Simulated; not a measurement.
## Strength of the O–C bond: C2H5O → CH3 + H2CO

Species: C2H5O (methoxymethyl) `[CH2]OC`, doublet; CH3 (methyl radical) `[CH3]`, doublet; H2CO `C=O`, singlet. 

Shapes, held fixed at every level: PBE0-D4/def2-TZVP. Flexible molecules stand in one conformer, not always the lowest. Programs: an electronic-structure code. The zero-point and thermal change to 298 K, harmonic and unscaled (PBE0-D4/def2-TZVP), is -18.3 kJ/mol.

```csv
level,kind,ΔH(298 K) (kJ/mol),less CCSD(T)/CBS estimate,core time (sum over the molecules)
PBE0-D4/def2-TZVPP,global hybrid,+56.0,+19.8,6.8 s
wB97X-V/def2-TZVPP,range-separated hybrid,+51.5,+15.3,20 s
B2PLYP/def2-TZVPP,double hybrid,+31.3,-4.9,11 s
MP2/def2-TZVPP,perturbation theory,+32.1,-4.1,–
CCSD/def2-SVP,coupled cluster or CI,+25.6,-10.6,–
CCSD(T)/def2-TZVPP,coupled cluster or CI,+31.8,-4.4,3.4 min
CCSD(T)/CBS estimate,coupled cluster or CI,+36.2,0.0,4.4 min
```

The highest level, CCSD(T)/CBS estimate, gives ΔH(298 K) = +36.2 kJ/mol; the levels span +25.6 to +56.0. A fragment pairs its electrons up again, so this isn't a typical strength of such a bond. The column of differences is taken from that level and isn't an error. No measured value is set beside it here. Open shells run unrestricted unless RO is named. The CBS estimate extrapolates MP2 from def2-TZVPP and def2-QZVPP and adds CCSD(T) − MP2 in the triple-zeta set, cores frozen. Core time is wall time times threads, on shared x86 and Arm servers, and rough.

Timing: 18 of the runs behind this (inputs of 4 to 8 atoms) needed 0.3 s to 1.7 min of wall time each (median 1.1 s), on 2 threads (processor not recorded). Of these: PBE0-D4/def2-TZVPP single point (3 runs), 0.35 to 2.7 s each; PBE0-D4/def2-TZVP vibrational analysis (3 runs), 3.1 to 73 s each. Each time covers all that its run computed. The program was a development build.
